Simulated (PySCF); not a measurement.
Gas-phase reaction: 3 C3H8 + CO2 = CH3COOH + 2 C4H10 (isobutane)

Method: PySCF energies plus ideal-gas RRHO corrections (1 bar). The comparison is the NASA 1993 polynomial table, which mixes measured and estimated data. † marks an energy on the PBE0/def2-TZVP geometry and frequencies. MP2 freezes the core. All species are closed-shell singlets. B3LYP is the form with VWN-RPA correlation. MP2 isn't extrapolated to the basis-set limit.

Levels: a) MP2/def2-TZVPP†; b) B3LYP/def2-TZVP†; c) BLYP/def2-TZVP†.

### Question
Order the levels by the distance of their ΔH°(298 K) from the table for this reaction, closest first.

### Answer
a (+14 kJ), b (+38 kJ), c (+57 kJ)

The table gives 5 kJ. The order holds for this reaction alone, and for the 1993 entries, some of which have been revised since.
